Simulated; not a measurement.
The gradient vanishes at this geometry of SiH3 (point group C3v).

```xyz
4

Si     0.0000     0.0000     0.3452
H      1.4022     0.0000    -0.1151
H     -0.7011     1.2143    -0.1151
H     -0.7011    -1.2143    -0.1151
```
Charge 0, spin multiplicity 2.

Is this stationary point a minimum or a saddle point for Hartree-Fock/def2-TZVP, unrestricted? Give the evidence from the Hessian.

Minimum. Modes (cm⁻¹): 885, 1011, 1011, 2307, 2321, 2321. At this point <S²> = 0.75.
